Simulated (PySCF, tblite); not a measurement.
# CHBr₃: fragmentation of the cation, part 2 of 4

tblite 0.8.0 and PySCF 2.14.0. Atoms count from 0. The steps go on from the part before.

### 18 Optimising the geometry at PBE0-D3(BJ)/def2-SVP

This step treats CBr₃+, `BrC(Br)=[Br+]`.

The job: settings as JSON, then the geometry in Å.

```
{"job": {"xc": "PBE0", "basis": "def2-SVP", "d3": "d3bj", "grid": 1, "kind": "geom"}, "charge": 1, "multiplicity": 1}
Br     0.882665     1.599886    -0.321959
C      0.005387     0.004378    -0.321413
Br     0.949816    -1.552674    -0.324494
Br    -1.815039    -0.032697    -0.317803
```

The program printed:

```text
step   0  E = -7758.31898461  max force = 0.008355
step   1  E = -7758.31930162  max force = 0.001796
step   2  E = -7758.31931367  max force = 0.000697
step   3  E = -7758.31931568  max force = 0.000062
optimisation converged
```

Run time: 12 s. Hardware: 1 thread of AMD EPYC 9R45, shared host; peak memory 0.49 GiB.

Step by step:

| step | energy from step 0 (eV) | largest force component (eV/Å) |
| --- | --- | --- |
| 0 | 0.0000 | 0.4296 |
| 1 | -0.0086 | 0.0924 |
| 2 | -0.0090 | 0.0358 |
| 3 | -0.0090 | 0.0032 |

Close pairs (by a distance rule), those that changed most:

| bond | before (Å) | after (Å) | change (Å) |
| --- | --- | --- | --- |
| C1–Br2 | 1.821 | 1.807 | -0.014 |
| C1–Br3 | 1.821 | 1.807 | -0.014 |
| Br0–C1 | 1.821 | 1.807 | -0.014 |

The end geometry stands in the next job.

| at the end point | value |
| --- | --- |
| point group (found at 0.08 Å tolerance) | D3h |
| rotational constants (GHz, main isotopes) | 1.308, 1.307, 0.654 |

### 19 Single point (CBr3+): wB97X-D3(BJ)/def2-TZVP

Geometry: PBE0-D3(BJ)/def2-SVP.

The job: settings as JSON, then the geometry in Å.

```
{"job": {"kind": "sp", "xc": "wB97X", "basis": "def2-TZVP", "d3": "d3bj", "grid": 2}, "charge": 1, "multiplicity": 1}
Br     0.835046     1.610490    -0.321852
C      0.005874     0.004798    -0.321268
Br     0.981106    -1.516643    -0.324573
Br    -1.799270    -0.079791    -0.318007
```

The program printed:

```text
coarse grid: 27176 points
cycle   1  E = -7759.7152844162  dE = -1.894e+00  |g| = 1.029e+00  |ddm| = 2.155e+00
cycle   2  E = -7759.4490938454  dE =  2.662e-01  |g| = 1.581e+00  |ddm| = 1.505e+00
cycle   3  E = -7759.9808978607  dE = -5.318e-01  |g| = 1.833e-01  |ddm| = 8.663e-01
cycle   4  E = -7759.9828968581  dE = -1.999e-03  |g| = 6.631e-02  |ddm| = 1.213e-01
cycle   5  E = -7759.9837350165  dE = -8.382e-04  |g| = 5.688e-03  |ddm| = 4.553e-02
cycle   6  E = -7759.9837517454  dE = -1.673e-05  |g| = 1.385e-03  |ddm| = 9.194e-03
cycle   7  E = -7759.9837533046  dE = -1.559e-06  |g| = 3.262e-04  |ddm| = 2.879e-03
final grid: 50432 points
cycle   8  E = -7759.9837493804  dE = -9.340e-08  |g| = 1.393e-04  |ddm| = 7.089e-04
cycle   9  E = -7759.9837493924  dE = -1.201e-08  |g| = 1.156e-04  |ddm| = 2.454e-04
cycle  10  E = -7759.9837493960  dE = -3.629e-09  |g| = 4.997e-05  |ddm| = 1.024e-04
converged SCF energy = -7759.9837493960
```

Run time: 4.3 s. Hardware: 1 thread of AMD EPYC 9R45, shared host; peak memory 0.69 GiB.

### 20 Geometry optimisation with GFN2-xTB

This step treats CBr₂+ (doublet), labelled `Br[C]=[Br+]` (the label fixes atoms and charge, not where charge and spin sit).

The job: settings as JSON, then the geometry in Å.

```
{"job": {"kind": "relax", "xc": "GFN2-xTB", "basis": "xTB"}, "charge": 1, "multiplicity": 2}
C      0.020700    -0.005700     0.107500
Br     0.948000    -1.559200    -0.489500
Br    -1.823100    -0.050100    -0.430000
```

The program printed:

```text
step      E/eV     max force
  0    -261.70761    4.551
  1    -262.15899    3.411
  2    -262.34320    3.894
  3    -262.54675    0.845
  4    -262.58608    0.725
  5    -262.67247    0.181
  6    -262.67565    0.031
  7    -262.67571    0.014
  8    -262.67571    0.004
```

The steps of the relaxation:

| step | energy from step 0 (eV) | largest force (eV/Å) |
| --- | --- | --- |
| 0 | 0.0000 | 4.5510 |
| 1 | -0.4514 | 3.4111 |
| 2 | -0.6356 | 3.8937 |
| 3 | -0.8391 | 0.8445 |
| 4 | -0.8785 | 0.7253 |
| 5 | -0.9649 | 0.1808 |
| 6 | -0.9680 | 0.0314 |
| 7 | -0.9681 | 0.0145 |
| 8 | -0.9681 | 0.0042 |

Close pairs (by a distance rule), those that changed most:

| bond | before (Å) | after (Å) | change (Å) |
| --- | --- | --- | --- |
| C0–Br2 | 1.921 | 1.742 | -0.180 |
| C0–Br1 | 1.905 | 1.742 | -0.164 |

The end geometry stands in the next job.

### 21 Harmonic vibrations with GFN2-xTB

The job: settings as JSON, then the geometry in Å.

```
{"job": {"kind": "ir", "xc": "GFN2-xTB", "basis": "xTB"}, "charge": 1, "multiplicity": 2}
C     -0.114743    -0.235377    -0.056640
Br     1.061102    -1.470648    -0.409246
Br    -1.800748     0.091050    -0.346125
```

The program printed:

```text
mode    cm-1     km/mol
  1     203.7      1.22
  2     565.3      1.96
  3    1089.7     15.58
ZPE 11.117  H(298)-E 23.031  G(298)-E -63.085 kJ/mol  S 288.84 J/(mol K)
```

Which atoms move in the most intense modes:

| cm⁻¹ | km/mol | atoms |
| --- | --- | --- |
| 204 | 1.2 | Br1 38 %, Br2 38 %, C0 23 % |
| 565 | 2.0 | C0 70 %, Br2 15 %, Br1 15 % |
| 1090 | 15.6 | C0 92 % |

### 22 Optimising the geometry at PBE0-D3(BJ)/def2-SVP

This step treats CBr2+ (doublet), labelled `Br[C]=[Br+]` (the label fixes atoms and charge, not where charge and spin sit).

The job: settings as JSON, then the geometry in Å.

```
{"job": {"xc": "PBE0", "basis": "def2-SVP", "d3": "d3bj", "grid": 1, "kind": "geom"}, "charge": 1, "multiplicity": 2}
C     -0.114743    -0.235377    -0.056640
Br     1.061102    -1.470648    -0.409246
Br    -1.800748     0.091050    -0.346125
```

The program printed:

```text
step   0  E = -5184.68843030  max force = 0.001744
step   1  E = -5184.68846457  max force = 0.000429
step   2  E = -5184.68846687  max force = 0.000221
optimisation converged
```

Run time: 5.4 s. Hardware: 1 thread of AMD EPYC 9R45, shared host.

The steps of the relaxation:

| step | energy from step 0 (eV) | largest force component (eV/Å) |
| --- | --- | --- |
| 0 | 0.0000 | 0.0897 |
| 1 | -0.0009 | 0.0221 |
| 2 | -0.0010 | 0.0114 |

Distances of close pairs at the start and the end, largest changes first:

| bond | before (Å) | after (Å) | change (Å) |
| --- | --- | --- | --- |
| C0–Br2 | 1.742 | 1.741 | -0.001 |
| C0–Br1 | 1.742 | 1.741 | -0.001 |

Where it ended (Å):

```
C    -0.1196   -0.2268   -0.0422
Br   -1.8557   -0.1134   -0.1011
Br    1.1210   -1.2748   -0.6686
```

| at the end point | value |
| --- | --- |
| point group (found at 0.08 Å tolerance) | C2v |
| rotational constants (GHz, main isotopes) | 114.1, 1.216, 1.203 |
| ⟨S²⟩ | 0.758 |

### 23 Optimising the geometry with GFN2-xTB

This step treats HBr, `Br`.

The job: settings as JSON, then the geometry in Å.

```
{"job": {"kind": "relax", "xc": "GFN2-xTB", "basis": "xTB"}, "charge": 0, "multiplicity": 1}
Br     0.896000     1.613100    -0.458300
H      0.930900     1.468700     1.044400
```

The program printed:

```text
step      E/eV     max force
  0    -124.77230    1.524
  1    -124.82881    1.047
  2    -124.85524    0.688
  3    -124.86484    0.144
  4    -124.86536    0.016
  5    -124.86537    0.000
```

Relaxation path:

| step | energy from step 0 (eV) | largest force (eV/Å) |
| --- | --- | --- |
| 0 | 0.0000 | 1.5244 |
| 1 | -0.0565 | 1.0471 |
| 2 | -0.0829 | 0.6884 |
| 3 | -0.0925 | 0.1437 |
| 4 | -0.0931 | 0.0161 |
| 5 | -0.0931 | 0.0000 |

The bond:

| bond | before (Å) | after (Å) | change (Å) |
| --- | --- | --- | --- |
| Br0–H1 | 1.510 | 1.402 | -0.108 |

The next job starts from the end point, and lists it.

### 24 Vibrational analysis with GFN2-xTB

The job: settings as JSON, then the geometry in Å.

```
{"job": {"kind": "ir", "xc": "GFN2-xTB", "basis": "xTB"}, "charge": 0, "multiplicity": 1}
Br     0.897208     1.607943    -0.404372
H      0.929618     1.473904     0.990399
```

The program printed:

```text
mode    cm-1     km/mol
  1    2347.2    453.01
ZPE 14.039  H(298)-E 22.716  G(298)-E -36.391 kJ/mol  S 198.25 J/(mol K)
```

The strongest bands and the atoms that carry them (share of the mass-weighted mode):

| cm⁻¹ | km/mol | atoms |
| --- | --- | --- |
| 2347 | 453.0 | H1 99 % |

### 25 Relaxing the molecule at PBE0-D3(BJ)/def2-SVP

This step treats HBr, `Br`.

The job: settings as JSON, then the geometry in Å.

```
{"job": {"xc": "PBE0", "basis": "def2-SVP", "d3": "d3bj", "grid": 1, "kind": "geom"}, "charge": 0, "multiplicity": 1}
Br     0.897208     1.607943    -0.404372
H      0.929618     1.473904     0.990399
```

The program printed:

```text
step   0  E = -2574.14464645  max force = 0.011075
step   1  E = -2574.14482936  max force = 0.003948
step   2  E = -2574.14485885  max force = 0.000203
step   3  E = -2574.14485896  max force = 0.000005
optimisation converged
```

It took 0.59 s on 1 thread of AMD EPYC 9R45, shared host.

Along the way:

| step | energy from step 0 (eV) | largest force component (eV/Å) |
| --- | --- | --- |
| 0 | 0.0000 | 0.5695 |
| 1 | -0.0050 | 0.2030 |
| 2 | -0.0058 | 0.0104 |
| 3 | -0.0058 | 0.0003 |

The bond:

| bond | before (Å) | after (Å) | change (Å) |
| --- | --- | --- | --- |
| Br0–H1 | 1.402 | 1.422 | +0.021 |

The next job starts from the end point, and lists it.

| at the end point | value |
| --- | --- |
| point group (found at 0.08 Å tolerance) | Cinfv |
| rotational constants (GHz, main isotopes) | 251.1, 251.1 |
| dipole moment (D) | 1.08 |

### 26 Single point (HBr, Br): wB97X-D3(BJ)/def2-TZVP

Geometry: PBE0-D3(BJ)/def2-SVP.

The job: settings as JSON, then the geometry in Å.

```
{"job": {"kind": "sp", "xc": "wB97X", "basis": "def2-TZVP", "d3": "d3bj", "grid": 2}, "charge": 0, "multiplicity": 1}
Br     0.897974     1.607806    -0.414745
H      0.929194     1.474060     1.000696
```

The program printed:

```text
coarse grid: 9808 points
cycle   1  E = -2574.6568469708  dE = -1.122e+00  |g| = 2.977e-01  |ddm| = 1.024e+00
cycle   2  E = -2574.6702807460  dE = -1.343e-02  |g| = 1.561e-01  |ddm| = 2.717e-01
cycle   3  E = -2574.6735083037  dE = -3.228e-03  |g| = 9.865e-03  |ddm| = 8.075e-02
cycle   4  E = -2574.6735528686  dE = -4.456e-05  |g| = 3.773e-03  |ddm| = 1.292e-02
cycle   5  E = -2574.6735578763  dE = -5.008e-06  |g| = 1.952e-03  |ddm| = 5.090e-03
final grid: 18448 points
cycle   6  E = -2574.6735541221  dE = -6.055e-07  |g| = 1.434e-03  |ddm| = 2.131e-03
cycle   7  E = -2574.6735542636  dE = -1.415e-07  |g| = 1.098e-03  |ddm| = 1.306e-03
cycle   8  E = -2574.6735543663  dE = -1.027e-07  |g| = 5.661e-05  |ddm| = 5.117e-04
cycle   9  E = -2574.6735543684  dE = -2.098e-09  |g| = 2.316e-05  |ddm| = 9.662e-05
converged SCF energy = -2574.6735543684
```

Run time: 0.22 s. Hardware: 1 thread of AMD EPYC 9R45, shared host.

### 27 Single point (CBr₂+ (doublet)): wB97X-D3(BJ)/def2-TZVP

Geometry: PBE0-D3(BJ)/def2-SVP.

The job: settings as JSON, then the geometry in Å.

```
{"job": {"kind": "sp", "xc": "wB97X", "basis": "def2-TZVP", "d3": "d3bj", "grid": 2}, "charge": 1, "multiplicity": 2}
C     -0.119636    -0.226772    -0.042207
Br    -1.855678    -0.113372    -0.101070
Br     1.121031    -1.274776    -0.668638
```

The program printed:

```text
coarse grid: 19848 points
cycle   1  E = -5185.6661364855  dE = -1.125e+00  |g| = 5.575e-01  |ddm| = 1.434e+00
cycle   2  E = -5185.6054580371  dE =  6.068e-02  |g| = 6.980e-01  |ddm| = 8.617e-01
cycle   3  E = -5185.8248253485  dE = -2.194e-01  |g| = 1.259e-01  |ddm| = 4.482e-01
cycle   4  E = -5185.8286369211  dE = -3.812e-03  |g| = 3.345e-02  |ddm| = 9.365e-02
cycle   5  E = -5185.8295010064  dE = -8.641e-04  |g| = 8.102e-03  |ddm| = 4.810e-02
cycle   6  E = -5185.8296819215  dE = -1.809e-04  |g| = 4.062e-03  |ddm| = 2.524e-02
cycle   7  E = -5185.8297398326  dE = -5.791e-05  |g| = 1.519e-03  |ddm| = 1.738e-02
cycle   8  E = -5185.8297486870  dE = -8.854e-06  |g| = 5.662e-04  |ddm| = 6.710e-03
final grid: 37360 points
cycle   9  E = -5185.8297345284  dE = -6.930e-07  |g| = 3.727e-04  |ddm| = 9.485e-04
cycle  10  E = -5185.8297348131  dE = -2.847e-07  |g| = 3.040e-04  |ddm| = 6.415e-04
cycle  11  E = -5185.8297349184  dE = -1.052e-07  |g| = 1.919e-04  |ddm| = 3.050e-04
cycle  12  E = -5185.8297350668  dE = -1.484e-07  |g| = 6.846e-05  |ddm| = 7.244e-04
cycle  13  E = -5185.8297350799  dE = -1.315e-08  |g| = 1.970e-05  |ddm| = 2.127e-04
cycle  14  E = -5185.8297350814  dE = -1.428e-09  |g| = 5.354e-06  |ddm| = 7.840e-05
converged SCF energy = -5185.8297350814
```

Wall time 3.5 s (1 thread of AMD EPYC 9R45, shared host); peak memory 0.5 GiB.

### 28 Relaxing the molecule with GFN2-xTB

This step treats CHBr+ (doublet), labelled `[CH]=[Br+]` (the label fixes atoms and charge, not where charge and spin sit).

The job: settings as JSON, then the geometry in Å.

```
{"job": {"kind": "relax", "xc": "GFN2-xTB", "basis": "xTB"}, "charge": 1, "multiplicity": 2}
C     -0.127500    -0.370300     0.195300
Br    -1.778500     0.324900    -0.054900
H      0.421400    -0.067700     1.110100
```

The program printed:

```text
step      E/eV     max force
  0    -164.05366    3.494
  1    -164.26361    1.393
  2    -164.29955    1.001
  3    -164.31934    0.675
  4    -164.35003    0.731
  5    -164.37098    0.526
  6    -164.37575    0.117
  7    -164.37587    0.028
  8    -164.37588    0.006
```

Step by step:

| step | energy from step 0 (eV) | largest force (eV/Å) |
| --- | --- | --- |
| 0 | 0.0000 | 3.4937 |
| 1 | -0.2099 | 1.3926 |
| 2 | -0.2459 | 1.0008 |
| 3 | -0.2657 | 0.6750 |
| 4 | -0.2964 | 0.7313 |
| 5 | -0.3173 | 0.5262 |
| 6 | -0.3221 | 0.1171 |
| 7 | -0.3222 | 0.0282 |
| 8 | -0.3222 | 0.0064 |

Close pairs (by a distance rule), those that changed most:

| bond | before (Å) | after (Å) | change (Å) |
| --- | --- | --- | --- |
| C0–Br1 | 1.809 | 1.692 | -0.117 |
| C0–H2 | 1.109 | 1.093 | -0.016 |

The next job starts from the end point, and lists it.

### 29 Vibrational analysis with GFN2-xTB

The job: settings as JSON, then the geometry in Å.

```
{"job": {"kind": "ir", "xc": "GFN2-xTB", "basis": "xTB"}, "charge": 1, "multiplicity": 2}
C     -0.226300    -0.258677     0.289419
Br    -1.776035     0.281764    -0.120081
H      0.517749    -0.136188     1.081186
```

The program printed:

```text
mode    cm-1     km/mol
  1     625.8     91.94
  2    1026.1      3.89
  3    2867.0    203.53
ZPE 27.029  H(298)-E 37.416  G(298)-E -36.420 kJ/mol  S 247.65 J/(mol K)
```

The strongest bands and the atoms that carry them (share of the mass-weighted mode):

| cm⁻¹ | km/mol | atoms |
| --- | --- | --- |
| 626 | 91.9 | H2 85 %, C0 14 % |
| 1026 | 3.9 | C0 81 %, Br1 14 % |
| 2867 | 203.5 | H2 91 % |

### 30 Relaxing the molecule at PBE0-D3(BJ)/def2-SVP

This step treats CHBr+ (doublet), labelled `[CH]=[Br+]` (the label fixes atoms and charge, not where charge and spin sit).

The job: settings as JSON, then the geometry in Å.

```
{"job": {"xc": "PBE0", "basis": "def2-SVP", "d3": "d3bj", "grid": 1, "kind": "geom"}, "charge": 1, "multiplicity": 2}
C     -0.226300    -0.258677     0.289419
Br    -1.776035     0.281764    -0.120081
H      0.517749    -0.136188     1.081186
```

The program printed:

```text
step   0  E = -2611.70382328  max force = 0.010653
step   1  E = -2611.70429829  max force = 0.005802
step   2  E = -2611.70448517  max force = 0.000594
step   3  E = -2611.70448798  max force = 0.000118
optimisation converged
```

It took 1.9 s on 1 thread of AMD EPYC 9R45, shared host.

Step by step:

| step | energy from step 0 (eV) | largest force component (eV/Å) |
| --- | --- | --- |
| 0 | 0.0000 | 0.5478 |
| 1 | -0.0129 | 0.2984 |
| 2 | -0.0180 | 0.0305 |
| 3 | -0.0181 | 0.0061 |

Close pairs (by a distance rule), those that changed most:

| bond | before (Å) | after (Å) | change (Å) |
| --- | --- | --- | --- |
| C0–H2 | 1.093 | 1.108 | +0.014 |
| C0–Br1 | 1.692 | 1.697 | +0.006 |

The next job starts from the end point, and lists it.

| at the end point | value |
| --- | --- |
| point group (found at 0.08 Å tolerance) | Cs |
| rotational constants (GHz, main isotopes) | 915.0, 14.407, 14.183 |
| ⟨S²⟩ | 0.760 |

### 31 Single point (CHBr+ (doublet)): wB97X-D3(BJ)/def2-TZVP

Geometry: PBE0-D3(BJ)/def2-SVP.

The job: settings as JSON, then the geometry in Å.

```
{"job": {"kind": "sp", "xc": "wB97X", "basis": "def2-TZVP", "d3": "d3bj", "grid": 2}, "charge": 1, "multiplicity": 2}
C     -0.221156    -0.292090     0.242562
Br    -1.773429     0.328373    -0.051685
H      0.513425    -0.148788     1.059022
```

The program printed:

```text
coarse grid: 14984 points
cycle   1  E = -2612.2337369004  dE = -4.337e-01  |g| = 4.181e-01  |ddm| = 1.129e+00
cycle   2  E = -2612.2545542462  dE = -2.082e-02  |g| = 4.047e-01  |ddm| = 5.941e-01
cycle   3  E = -2612.3294115942  dE = -7.486e-02  |g| = 9.978e-02  |ddm| = 2.941e-01
cycle   4  E = -2612.3326221554  dE = -3.211e-03  |g| = 2.655e-02  |ddm| = 7.826e-02
cycle   5  E = -2612.3330982968  dE = -4.761e-04  |g| = 6.418e-03  |ddm| = 3.274e-02
cycle   6  E = -2612.3332049771  dE = -1.067e-04  |g| = 3.575e-03  |ddm| = 1.482e-02
cycle   7  E = -2612.3332539020  dE = -4.892e-05  |g| = 1.692e-03  |ddm| = 1.110e-02
cycle   8  E = -2612.3332706192  dE = -1.672e-05  |g| = 8.552e-04  |ddm| = 7.002e-03
cycle   9  E = -2612.3332754838  dE = -4.865e-06  |g| = 4.205e-04  |ddm| = 4.051e-03
final grid: 29656 points
cycle  10  E = -2612.3332738684  dE = -5.882e-07  |g| = 3.202e-04  |ddm| = 8.013e-04
cycle  11  E = -2612.3332742152  dE = -3.468e-07  |g| = 2.508e-04  |ddm| = 6.049e-04
cycle  12  E = -2612.3332744792  dE = -2.640e-07  |g| = 2.212e-04  |ddm| = 6.345e-04
cycle  13  E = -2612.3332747538  dE = -2.745e-07  |g| = 4.417e-05  |ddm| = 1.309e-03
cycle  14  E = -2612.3332747613  dE = -7.532e-09  |g| = 2.231e-05  |ddm| = 1.537e-04
converged SCF energy = -2612.3332747613
```

Run time: 1.1 s. Hardware: 1 thread of AMD EPYC 9R45, shared host.

### 32 Optimising the geometry with GFN2-xTB

This step treats CBr+.

The job: settings as JSON, then the geometry in Å.

```
{"job": {"kind": "relax", "xc": "GFN2-xTB", "basis": "xTB"}, "charge": 1, "multiplicity": 1}
C     -0.127500    -0.370300     0.195300
Br    -1.778500     0.324900    -0.054900
```

The program printed:

```text
step      E/eV     max force
  0    -148.34671    5.397
  1    -148.90455    0.959
  2    -148.90712    0.875
  3    -148.91352    0.054
  4    -148.91354    0.003
```

The steps of the relaxation:

| step | energy from step 0 (eV) | largest force (eV/Å) |
| --- | --- | --- |
| 0 | 0.0000 | 5.3966 |
| 1 | -0.5578 | 0.9585 |
| 2 | -0.5604 | 0.8752 |
| 3 | -0.5668 | 0.0538 |
| 4 | -0.5668 | 0.0032 |

The bond:

| bond | before (Å) | after (Å) | change (Å) |
| --- | --- | --- | --- |
| C0–Br1 | 1.809 | 1.636 | -0.172 |

The next job starts from the end point, and lists it.

### 33 Harmonic vibrations with GFN2-xTB

The job: settings as JSON, then the geometry in Å.

```
{"job": {"kind": "ir", "xc": "GFN2-xTB", "basis": "xTB"}, "charge": 1, "multiplicity": 1}
C     -0.206184    -0.337167     0.183365
Br    -1.699811     0.291755    -0.042953
```

The program printed:

```text
mode    cm-1     km/mol
  1    1204.9      1.35
ZPE 7.207  H(298)-E 15.927  G(298)-E -50.299 kJ/mol  S 222.12 J/(mol K)
```

The strongest bands and the atoms that carry them (share of the mass-weighted mode):

| cm⁻¹ | km/mol | atoms |
| --- | --- | --- |
| 1205 | 1.4 | C0 87 %, Br1 13 % |

### 34 Optimising the geometry at PBE0-D3(BJ)/def2-SVP

This step treats CBr+.

The job: settings as JSON, then the geometry in Å.

```
{"job": {"xc": "PBE0", "basis": "def2-SVP", "d3": "d3bj", "grid": 1, "kind": "geom"}, "charge": 1, "multiplicity": 1}
C     -0.206184    -0.337167     0.183365
Br    -1.699811     0.291755    -0.042953
```

The program printed:

```text
step   0  E = -2611.06364155  max force = 0.044899
step   1  E = -2611.06603290  max force = 0.007385
step   2  E = -2611.06610969  max force = 0.000981
step   3  E = -2611.06611105  max force = 0.000030
optimisation converged
```

It took 1 s on 1 thread of AMD EPYC 9R45, shared host.

Along the way:

| step | energy from step 0 (eV) | largest force component (eV/Å) |
| --- | --- | --- |
| 0 | 0.0000 | 2.3088 |
| 1 | -0.0651 | 0.3798 |
| 2 | -0.0672 | 0.0504 |
| 3 | -0.0672 | 0.0015 |

The bond:

| bond | before (Å) | after (Å) | change (Å) |
| --- | --- | --- | --- |
| C0–Br1 | 1.636 | 1.692 | +0.056 |

The final coordinates are the input of the step that follows.

| at the end point | value |
| --- | --- |
| point group (found at 0.08 Å tolerance) | Cinfv |
| rotational constants (GHz, main isotopes) | 16.944, 16.944 |

### 35 Single point (CBr+, multiplicity 1): wB97X-D3(BJ)/def2-TZVP

Geometry: PBE0-D3(BJ)/def2-SVP.

The job: settings as JSON, then the geometry in Å.

```
{"job": {"kind": "sp", "xc": "wB97X", "basis": "def2-TZVP", "d3": "d3bj", "grid": 2}, "charge": 1, "multiplicity": 1}
C     -0.184422    -0.349140     0.185526
Br    -1.728434     0.303707    -0.045486
```

The program printed:

```text
coarse grid: 12512 points
cycle   1  E = -2611.5898558805  dE = -4.578e-01  |g| = 6.085e-01  |ddm| = 1.411e+00
cycle   2  E = -2611.5728954284  dE =  1.696e-02  |g| = 6.990e-01  |ddm| = 9.231e-01
cycle   3  E = -2611.6924604252  dE = -1.196e-01  |g| = 1.913e-01  |ddm| = 5.359e-01
cycle   4  E = -2611.6978682544  dE = -5.408e-03  |g| = 2.888e-02  |ddm| = 1.351e-01
cycle   5  E = -2611.6980299589  dE = -1.617e-04  |g| = 4.805e-03  |ddm| = 3.458e-02
cycle   6  E = -2611.6980411748  dE = -1.122e-05  |g| = 1.379e-03  |ddm| = 8.196e-03
cycle   7  E = -2611.6980425684  dE = -1.394e-06  |g| = 5.055e-04  |ddm| = 2.710e-03
final grid: 24288 points
cycle   8  E = -2611.6980396266  dE = -1.558e-07  |g| = 3.654e-04  |ddm| = 8.732e-04
cycle   9  E = -2611.6980396354  dE = -8.822e-09  |g| = 5.027e-04  |ddm| = 6.252e-04
cycle  10  E = -2611.6980396950  dE = -5.956e-08  |g| = 6.590e-05  |ddm| = 3.308e-04
cycle  11  E = -2611.6980397007  dE = -5.656e-09  |g| = 1.748e-05  |ddm| = 2.076e-04
converged SCF energy = -2611.6980397007
```

Wall time 0.47 s (1 thread of AMD EPYC 9R45, shared host).

### 36 Optimising the geometry with GFN2-xTB

This step treats CBr+ (triplet).

The job: settings as JSON, then the geometry in Å.

```
{"job": {"kind": "relax", "xc": "GFN2-xTB", "basis": "xTB"}, "charge": 1, "multiplicity": 3}
C     -0.168200    -0.355300     0.180200
Br    -1.739200     0.312400    -0.068500
```

The program printed:

```text
step      E/eV     max force
  0    -146.15909    1.714
  1    -146.19886    0.196
  2    -146.19927    0.031
  3    -146.19928    0.000
```

Hardware: 1 thread of AMD EPYC 9R45, shared host.

The steps of the relaxation:

| step | energy from step 0 (eV) | largest force (eV/Å) |
| --- | --- | --- |
| 0 | 0.0000 | 1.7139 |
| 1 | -0.0398 | 0.1965 |
| 2 | -0.0402 | 0.0307 |
| 3 | -0.0402 | 0.0000 |

The bond:

| bond | before (Å) | after (Å) | change (Å) |
| --- | --- | --- | --- |
| C0–Br1 | 1.725 | 1.680 | -0.045 |

The end geometry stands in the next job.

(Part 2 of 4 ends here.)
